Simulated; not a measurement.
Born–Oppenheimer molecular dynamics of CH₅B (7 atoms, charge 0, multiplicity 1). It starts from a relaxed structure.

The calculation used an electronic-structure code, RKS BHLYP-D4/def2-SVP.

```yaml
ensemble: NVE (velocity Verlet)
time_step: 0.25 fs
steps_asked: 250
starting_velocities_drawn_for: 300 K
seed: 470001
```

Frames 0.25 fs apart, positions in Å.

Velocities at 5 fs (Å/ps):

```
B 2.53 -0.57 0.37
H 9.43 10.82 -5.50
H -7.28 -7.76 8.49
C -1.67 -2.50 1.21
H 9.26 6.42 -12.17
H -31.37 15.58 7.02
H 12.71 10.83 -16.21
```

```xyz
7
Properties=species:S:1:pos:R:3 time_fs=5 energy_less_start_eV=0.052 T=219
B -0.006 0.014 -0.013
H 0.060 0.302 1.161
H 1.046 -0.354 -0.515
C -1.378 0.057 -0.804
H -1.721 -0.995 -0.730
H -2.162 0.727 -0.434
H -1.179 0.271 -1.859
7
Properties=species:S:1:pos:R:3 time_fs=5.25 energy_less_start_eV=0.056 T=213
B -0.005 0.014 -0.012
H 0.062 0.304 1.160
H 1.044 -0.356 -0.513
C -1.378 0.057 -0.804
H -1.718 -0.993 -0.733
H -2.170 0.731 -0.432
H -1.176 0.274 -1.863
7
Properties=species:S:1:pos:R:3 time_fs=5.5 energy_less_start_eV=0.063 T=202
B -0.005 0.014 -0.012
H 0.064 0.307 1.159
H 1.042 -0.358 -0.511
C -1.379 0.056 -0.804
H -1.716 -0.991 -0.736
H -2.178 0.735 -0.430
H -1.173 0.276 -1.867
7
Properties=species:S:1:pos:R:3 time_fs=5.75 energy_less_start_eV=0.073 T=187
B -0.004 0.014 -0.012
H 0.067 0.310 1.157
H 1.040 -0.360 -0.509
C -1.379 0.055 -0.803
H -1.714 -0.989 -0.739
H -2.185 0.738 -0.428
H -1.171 0.279 -1.871
7
Properties=species:S:1:pos:R:3 time_fs=6 energy_less_start_eV=0.085 T=169
B -0.003 0.014 -0.012
H 0.069 0.312 1.155
H 1.037 -0.361 -0.507
C -1.379 0.055 -0.803
H -1.712 -0.987 -0.743
H -2.192 0.741 -0.427
H -1.168 0.281 -1.874
7
Properties=species:S:1:pos:R:3 time_fs=6.25 energy_less_start_eV=0.098 T=149
B -0.003 0.014 -0.012
H 0.071 0.315 1.154
H 1.034 -0.363 -0.505
C -1.379 0.054 -0.803
H -1.710 -0.986 -0.746
H -2.198 0.743 -0.425
H -1.166 0.283 -1.878
7
Properties=species:S:1:pos:R:3 time_fs=6.5 energy_less_start_eV=0.111 T=129
B -0.002 0.013 -0.012
H 0.073 0.318 1.152
H 1.030 -0.365 -0.503
C -1.380 0.054 -0.802
H -1.709 -0.984 -0.749
H -2.203 0.745 -0.424
H -1.164 0.285 -1.881
7
Properties=species:S:1:pos:R:3 time_fs=6.75 energy_less_start_eV=0.123 T=110
B -0.002 0.013 -0.012
H 0.075 0.320 1.150
H 1.027 -0.367 -0.501
C -1.380 0.053 -0.802
H -1.708 -0.983 -0.753
H -2.208 0.746 -0.422
H -1.162 0.287 -1.883
7
Properties=species:S:1:pos:R:3 time_fs=7 energy_less_start_eV=0.134 T=93
B -0.001 0.013 -0.011
H 0.077 0.323 1.148
H 1.024 -0.369 -0.500
C -1.380 0.053 -0.802
H -1.707 -0.982 -0.756
H -2.212 0.747 -0.421
H -1.161 0.288 -1.885
7
Properties=species:S:1:pos:R:3 time_fs=7.25 energy_less_start_eV=0.143 T=80
B -0.001 0.013 -0.011
H 0.079 0.325 1.147
H 1.020 -0.371 -0.498
C -1.380 0.053 -0.802
H -1.706 -0.981 -0.760
H -2.216 0.747 -0.421
H -1.159 0.290 -1.886
7
Properties=species:S:1:pos:R:3 time_fs=7.5 energy_less_start_eV=0.148 T=72
B -0.001 0.013 -0.011
H 0.080 0.328 1.145
H 1.017 -0.373 -0.497
C -1.380 0.053 -0.802
H -1.705 -0.980 -0.764
H -2.218 0.746 -0.420
H -1.158 0.291 -1.887
7
Properties=species:S:1:pos:R:3 time_fs=7.75 energy_less_start_eV=0.150 T=69
B 0.000 0.013 -0.011
H 0.082 0.331 1.143
H 1.013 -0.375 -0.496
C -1.380 0.053 -0.801
H -1.705 -0.980 -0.767
H -2.220 0.744 -0.420
H -1.158 0.292 -1.887
```

Of the whole run (62 fs, mean temperature of the second half 169 K): The conserved energy stayed within 0.082 meV per atom of its start (net change 0.03 meV per atom), so the integration is sound. Over the second half the temperature averaged 0.56 of the 300 K drawn at the start: a run that starts near a minimum puts about half its kinetic energy into the potential. A run of 0.062 ps of so small a system gives no equilibrium averages.

The run took 3.7 min on 1 thread of Arm Neoverse V2 (shared host), peak memory 0.09 GiB.
